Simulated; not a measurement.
Input:

Input:
```yaml
crystal:
  periodic: [false, false, false]
  atoms:
    - {symbol: O, position_ang: [1.06982681, -0.18778777, 0.05497058]}
    - {symbol: N, position_ang: [-0.00660330, 0.46114076, 0.01021508]}
    - {symbol: O, position_ang: [-1.06404892, -0.21571040, -0.06390877]}
basis:
  gaussian:
    orbitals: def2-TZVPD
hamiltonian:
  xc: {name: HSE06}
total_charge: -1
output: {forces: true}
```

Problem. Predict the final energy.

Solution. -205.01868 Eh (HSE06/def2-TZVPD). The basis has 117 functions.
